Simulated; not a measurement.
# C₃H₉N: geometry at several levels, part 2 of 2

Wanted for C₃H₉N: geometry at several levels.

Gaussian bases. The steps go on from the part before.

### Step 4. Relaxation, HF/6-31G*

input.yaml reads:

```yaml
crystal:
  periodic: [false, false, false]
  atoms:
    - { symbol: C, position_ang: [1.62128177, 0.42816533, 0.09737496] }
    - { symbol: C, position_ang: [0.59981046, -0.69389585, -0.09174033] }
    - { symbol: "N", position_ang: [-0.71678482, -0.35103345, 0.43433803] }
    - { symbol: C, position_ang: [-1.46762894, 0.59117292, -0.375912] }
    - { symbol: H, position_ang: [1.35445241, 1.33388739, -0.48479818] }
    - { symbol: H, position_ang: [2.62691249, 0.10622287, -0.24063679] }
    - { symbol: H, position_ang: [1.68136954, 0.71881998, 1.16573228] }
    - { symbol: H, position_ang: [0.95261377, -1.59634942, 0.45191147] }
    - { symbol: H, position_ang: [0.57048845, -0.97696431, -1.18101414] }
    - { symbol: H, position_ang: [-1.2650705, -1.20936186, 0.55260457] }
    - { symbol: H, position_ang: [-0.99091323, 1.5937599, -0.35319935] }
    - { symbol: H, position_ang: [-1.56806817, 0.30472843, -1.45822934] }
    - { symbol: H, position_ang: [-2.48859324, 0.71482808, 0.03841883] }
basis:
  gaussian: { orbitals: "6-31G*" }
hamiltonian:
  xc: hf
relax:
  f_tol: 0.004
  max_steps: 150
```

On the command line:

```console
> dft run input.yaml --threads 4 --pin off --max-ram 10240MiB --backend cpu --events-out ev --progress --plain --runs-dir out
```

The log of the run, cut to the lines that bear on the results:

```text
Warning: RAYON_NUM_THREADS=4 ignored (pool sized by the plan → 4); use --threads N
[...]
Functional definition: HF
[...]
964 factors; integrals over basis functions are off by at most 4.2e-4 eV
[...]
mean field -4714.92483548 eV, -173.2702918132 hartree, gradient 1.2e-5 eV, S^2 0.000000; 0 other end points of the search recorded, 0 dependent functions left out
[...]
reference -4714.92483548 eV, -173.2702918132 hartree; 17, 17 occupied and 61, 61 virtual orbitals, 964 factors
relax step   1: F+E_penalty+E_count = -4714.92483548 eV  Δ(F+E_penalty+E_count) = +0.000e0 eV  max|allowed force component| = 9.787e-1 eV/Å  Δτ_max = 0.0000 Å  (33 SCF iters, accepted)
[...]
relax step   5: F+E_penalty+E_count = -4715.04259044 eV  Δ(F+E_penalty+E_count) = -1.683e-5 eV  max|allowed force component| = 7.453e-3 eV/Å  Δτ_max = 0.0039 Å  (22 SCF iters, accepted)
[...]
Atom 3 at    -1.465148     0.592702    -0.381923 Å, force     0.000695    -0.000192     0.000300 eV/Å
Atom 4 at     1.360122     1.316859    -0.467876 Å, force    -0.000148    -0.000162     0.000437 eV/Å
Atom 5 at     2.601143     0.105756    -0.230919 Å, force    -0.000145     0.000093    -0.000180 eV/Å
Atom 6 at     1.675810     0.700907     1.146382 Å, force     0.000393    -0.000221     0.000040 eV/Å
Atom 7 at     0.941117    -1.569708     0.435262 Å, force    -0.000234     0.000428     0.000227 eV/Å
Atom 8 at     0.558719    -0.959612    -1.159342 Å, force     0.000543    -0.000055     0.000059 eV/Å
Atom 9 at    -1.247676    -1.179723     0.544693 Å, force     0.000343     0.000556     0.000538 eV/Å
Atom 10 at    -0.998483     1.570162    -0.359663 Å, force    -0.000007    -0.000688    -0.000035 eV/Å
Atom 11 at    -1.560931     0.291536    -1.428565 Å, force    -0.000191     0.000121     0.000083 eV/Å
Atom 12 at    -2.461000     0.700749     0.032316 Å, force     0.000402    -0.000047     0.000214 eV/Å
Dipole moment:    -0.058111    -0.130131    -0.180163 e Å
```

It took 8.9 s on 4 threads of Intel Xeon at 2.50GHz (Skylake/Cascade Lake), shared host; peak memory 0.16 GiB.

Step by step:

```csv
step,energy from step 1 (eV),largest force component (eV/Å)
1,0.0000,0.9787
2,-0.1114,0.2591
3,-0.1176,0.0269
4,-0.1177,0.0106
5,-0.1178,0.0075
6,-0.1178,0.0019
```

Step 1 is the start.

Before: Bond lengths: C1–C2 1.529 Å, C2–N3 1.459 Å, N3–C4 1.452 Å, C1–H5 1.109 Å, C1–H6 1.109 Å, C1–H7 1.109 Å, C2–H8 1.111 Å, C2–H9 1.126 Å, N3–H10 1.025 Å, C4–H11 1.110 Å, C4–H12 1.124 Å, C4–H13 1.109 Å. Angles (14 of 21 angles, heavy atoms first): C1–C2–N3 112.7°, C2–N3–C4 114.7°, C1–C2–H8 108.9°, C1–C2–H9 108.8°, N3–C2–H8 107.5°, N3–C2–H9 112.6°, C2–C1–H5 111.9°, C2–C1–H6 110.8°, C2–C1–H7 110.3°, C2–N3–H10 109.1°, C4–N3–H10 109.3°, N3–C4–H11 110.6°, N3–C4–H12 114.7°, N3–C4–H13 109.9°.

After: Bond lengths: C1–C2 1.525 Å, C2–N3 1.453 Å, N3–C4 1.449 Å, C1–H5 1.085 Å, C1–H6 1.086 Å, C1–H7 1.084 Å, C2–H8 1.085 Å, C2–H9 1.094 Å, N3–H10 1.000 Å, C4–H11 1.083 Å, C4–H12 1.093 Å, C4–H13 1.084 Å. Angles (14 of 21 angles, heavy atoms first): C1–C2–N3 112.4°, C2–N3–C4 114.9°, C1–C2–H8 108.7°, C1–C2–H9 109.4°, N3–C2–H8 107.4°, N3–C2–H9 112.0°, C2–C1–H5 112.0°, C2–C1–H6 110.3°, C2–C1–H7 110.2°, C2–N3–H10 109.2°, C4–N3–H10 109.1°, N3–C4–H11 110.4°, N3–C4–H12 113.6°, N3–C4–H13 109.3°.

### Step 5. Relaxation, LDA/def2-SVP

Edit input.yaml of step 4 so:

```diff
@@ -17,5 +17,5 @@
 basis:
-  gaussian: { orbitals: "6-31G*" }
+  gaussian: { orbitals: def2-SVP }
 hamiltonian:
-  xc: hf
+  xc: lda
 relax:
```

On the command line:

```console
> dft run input.yaml --threads 4 --pin off --max-ram 10240MiB --backend cpu --events-out ev --progress --plain --runs-dir out
```

The log of the run, cut to the lines that bear on the results:

```text
Warning: RAYON_NUM_THREADS=4 ignored (pool sized by the plan → 4); use --threads N
[...]
Functional definition: SPW92
[...]
1168 factors; their error is unknown
[...]
mean field -4700.59711130 eV, -172.7437576613 hartree, gradient 6.1e-5 eV, S^2 0.000000; 0 other end points of the search recorded, 0 dependent functions left out
[...]
reference -4700.59714106 eV, -172.7437587549 hartree; 17, 17 occupied and 84, 84 virtual orbitals, 1168 factors
relax step   1: F+E_penalty+E_count = -4700.59711130 eV  Δ(F+E_penalty+E_count) = +0.000e0 eV  max|allowed force component| = 5.735e-1 eV/Å  Δτ_max = 0.0000 Å  (27 SCF iters, accepted)
[...]
relax step   6: F+E_penalty+E_count = -4700.62093222 eV  Δ(F+E_penalty+E_count) = -8.077e-6 eV  max|allowed force component| = 4.490e-3 eV/Å  Δτ_max = 0.0041 Å  (29 SCF iters, accepted)
[...]
Atom 3 at    -1.428038     0.586121    -0.367923 Å, force    -0.000241    -0.000612     0.000052 eV/Å
Atom 4 at     1.282149     1.331884    -0.482637 Å, force     0.000167     0.000105    -0.000243 eV/Å
Atom 5 at     2.593049     0.135156    -0.267036 Å, force    -0.000031    -0.000128     0.000106 eV/Å
Atom 6 at     1.650313     0.715651     1.160971 Å, force     0.000077     0.000001    -0.000063 eV/Å
Atom 7 at     0.958592    -1.596174     0.461248 Å, force     0.000057    -0.000013    -0.000114 eV/Å
Atom 8 at     0.564548    -0.988397    -1.178411 Å, force     0.000229    -0.000079    -0.000358 eV/Å
Atom 9 at    -1.270112    -1.214452     0.563380 Å, force    -0.000331     0.000070    -0.000018 eV/Å
Atom 10 at    -0.930070     1.581992    -0.336500 Å, force     0.000408    -0.000282     0.000462 eV/Å
Atom 11 at    -1.520555     0.313336    -1.458801 Å, force    -0.000046     0.000014    -0.000297 eV/Å
Atom 12 at    -2.452943     0.735997     0.032703 Å, force    -0.000177     0.000078    -0.000182 eV/Å
Dipole moment:    -0.078451    -0.125058    -0.086763 e Å
```

It took 9.5 s on 4 threads of Intel Xeon at 2.50GHz (Skylake/Cascade Lake), shared host; peak memory 0.15 GiB.

Step by step:

```
step  E - E(step 1) (eV)  largest force component (eV/Å)
   1              0.0000                          0.5735
   2             -0.0191                          0.3200
   3             -0.0233                          0.0547
   4             -0.0237                          0.0236
   5             -0.0238                          0.0095
   6             -0.0238                          0.0045
   7             -0.0238                          0.0006
```

Step 1 is the start.

Before: Bond lengths: C1–C2 1.529 Å, C2–N3 1.459 Å, N3–C4 1.452 Å, C1–H5 1.109 Å, C1–H6 1.109 Å, C1–H7 1.109 Å, C2–H8 1.111 Å, C2–H9 1.126 Å, N3–H10 1.025 Å, C4–H11 1.110 Å, C4–H12 1.124 Å, C4–H13 1.109 Å. Angles (14 of 21 angles, heavy atoms first): C1–C2–N3 112.7°, C2–N3–C4 114.7°, C1–C2–H8 108.9°, C1–C2–H9 108.8°, N3–C2–H8 107.5°, N3–C2–H9 112.6°, C2–C1–H5 111.9°, C2–C1–H6 110.8°, C2–C1–H7 110.3°, C2–N3–H10 109.1°, C4–N3–H10 109.3°, N3–C4–H11 110.6°, N3–C4–H12 114.7°, N3–C4–H13 109.9°.

After: Bond lengths: C1–C2 1.512 Å, C2–N3 1.437 Å, N3–C4 1.431 Å, C1–H5 1.112 Å, C1–H6 1.110 Å, C1–H7 1.111 Å, C2–H8 1.113 Å, C2–H9 1.131 Å, N3–H10 1.026 Å, C4–H11 1.114 Å, C4–H12 1.128 Å, C4–H13 1.111 Å. Angles (14 of 21 angles, heavy atoms first): C1–C2–N3 112.4°, C2–N3–C4 114.3°, C1–C2–H8 109.1°, C1–C2–H9 108.6°, N3–C2–H8 108.2°, N3–C2–H9 112.4°, C2–C1–H5 111.6°, C2–C1–H6 111.3°, C2–C1–H7 110.2°, C2–N3–H10 110.5°, C4–N3–H10 110.6°, N3–C4–H11 110.8°, N3–C4–H12 114.5°, N3–C4–H13 110.7°.

### Step 6. Relaxation, PBE-D4/def2-SVP

Edit input.yaml of step 5 so:

```diff
@@ -19,3 +19,4 @@
 hamiltonian:
-  xc: lda
+  xc: pbe
+  dispersion: d4
 relax:
```

On the command line:

```console
> dft run input.yaml --threads 4 --pin off --max-ram 10240MiB --backend cpu --events-out ev --progress --plain --runs-dir out
```

The log of the run, cut to the lines that bear on the results:

```text
Warning: RAYON_NUM_THREADS=4 ignored (pool sized by the plan → 4); use --threads N
[...]
[... 1 set-up line as earlier in the session ...]
[...]
1168 factors; their error is unknown
[...]
mean field -4737.60278616 eV, -174.1036911289 hartree, gradient 4.4e-5 eV, S^2 0.000000; 0 other end points of the search recorded, 0 dependent functions left out
[...]
reference -4737.60281804 eV, -174.1036923006 hartree; 17, 17 occupied and 84, 84 virtual orbitals, 1168 factors
relax step   1: F+E_penalty+E_count = -4737.80256195 eV  Δ(F+E_penalty+E_count) = +0.000e0 eV  max|allowed force component| = 9.419e-3 eV/Å  Δτ_max = 0.0000 Å  (28 SCF iters, accepted)
[...]
relax step   2: F+E_penalty+E_count = -4737.80258214 eV  Δ(F+E_penalty+E_count) = -2.020e-5 eV  max|allowed force component| = 1.929e-3 eV/Å  Δτ_max = 0.0032 Å  (30 SCF iters, accepted)
[...]
Atom 3 at    -1.468012     0.590555    -0.377586 Å, force    -0.000135    -0.000417    -0.001759 eV/Å
Atom 4 at     1.350996     1.337236    -0.476474 Å, force    -0.000069    -0.000584     0.000678 eV/Å
Atom 5 at     2.625718     0.109082    -0.246636 Å, force    -0.000303     0.000457    -0.000228 eV/Å
Atom 6 at     1.687891     0.712568     1.168571 Å, force    -0.000375     0.000445    -0.000692 eV/Å
Atom 7 at     0.952255    -1.595630     0.452674 Å, force     0.000183    -0.001251    -0.000255 eV/Å
Atom 8 at     0.570715    -0.976661    -1.180440 Å, force     0.000545     0.000485    -0.000223 eV/Å
Atom 9 at    -1.265535    -1.208290     0.553177 Å, force    -0.000202    -0.001749     0.000811 eV/Å
Atom 10 at    -0.989548     1.592394    -0.359937 Å, force     0.000481    -0.000660     0.000265 eV/Å
Atom 11 at    -1.571311     0.300228    -1.458636 Å, force    -0.000356     0.000265     0.000490 eV/Å
Atom 12 at    -2.487807     0.717945     0.038446 Å, force    -0.000155    -0.000270     0.000310 eV/Å
Dipole moment:    -0.069033    -0.121852    -0.108288 e Å
```

Wall time 7.1 s (4 threads of Intel Xeon at 2.50GHz (Skylake/Cascade Lake), shared host); peak memory 0.21 GiB.

Step by step:

| step | E - E(step 1) (eV) | largest force component (eV/Å) |
| --- | --- | --- |
| 1 | 0.0000 | 0.0094 |
| 2 | 0.0000 | 0.0019 |
| 3 | 0.0000 | 0.0030 |

Step 1 is the start.

Before: Bond lengths: C1–C2 1.529 Å, C2–N3 1.459 Å, N3–C4 1.452 Å, C1–H5 1.109 Å, C1–H6 1.109 Å, C1–H7 1.109 Å, C2–H8 1.111 Å, C2–H9 1.126 Å, N3–H10 1.025 Å, C4–H11 1.110 Å, C4–H12 1.124 Å, C4–H13 1.109 Å. Angles (14 of 21 angles, heavy atoms first): C1–C2–N3 112.7°, C2–N3–C4 114.7°, C1–C2–H8 108.9°, C1–C2–H9 108.8°, N3–C2–H8 107.5°, N3–C2–H9 112.6°, C2–C1–H5 111.9°, C2–C1–H6 110.8°, C2–C1–H7 110.3°, C2–N3–H10 109.1°, C4–N3–H10 109.3°, N3–C4–H11 110.6°, N3–C4–H12 114.7°, N3–C4–H13 109.9°.

After: Bond lengths: C1–C2 1.529 Å, C2–N3 1.459 Å, N3–C4 1.452 Å, C1–H5 1.109 Å, C1–H6 1.109 Å, C1–H7 1.109 Å, C2–H8 1.111 Å, C2–H9 1.126 Å, N3–H10 1.025 Å, C4–H11 1.110 Å, C4–H12 1.124 Å, C4–H13 1.109 Å. Angles (14 of 21 angles, heavy atoms first): C1–C2–N3 112.7°, C2–N3–C4 114.7°, C1–C2–H8 108.8°, C1–C2–H9 108.8°, N3–C2–H8 107.5°, N3–C2–H9 112.6°, C2–C1–H5 111.9°, C2–C1–H6 110.8°, C2–C1–H7 110.4°, C2–N3–H10 109.2°, C4–N3–H10 109.3°, N3–C4–H11 110.7°, N3–C4–H12 114.7°, N3–C4–H13 109.9°.

### Step 7. Geometries side by side

```csv
level,C1–C2 (Å),C2–N3 (Å),N3–C4 (Å),rotational constants (MHz),dipole (D),CPU time
HF/STO-3G,1.5420,1.4904,1.4851,"14565, 4891.2, 4206.2",1.30,15 s
HF/6-31G*,1.5251,1.4533,1.4487,"15189, 4964.2, 4287.5",1.10,29 s
LDA/def2-SVP,1.5117,1.4369,1.4306,"14831, 5134.3, 4384.1",0.82,30 s
PBE-D4/def2-SVP,1.5293,1.4586,1.4520,"14852, 4918.3, 4242.1",0.85,24 s
```

Constants are for the commonest isotopes at the equilibrium geometry; times are CPU times of the relaxations.

### Step 8. Outcome

This closing draws on all 2 parts.

| quantity | value |
| --- | --- |
| C1–C2 at PBE-D4/def2-SVP | 1.529 Å |
| C2–N3 at PBE-D4/def2-SVP | 1.459 Å |
| N3–C4 at PBE-D4/def2-SVP | 1.452 Å |

The C1–C2 distance spreads over 0.030 Å, from LDA/def2-SVP (shortest) to HF/STO-3G.
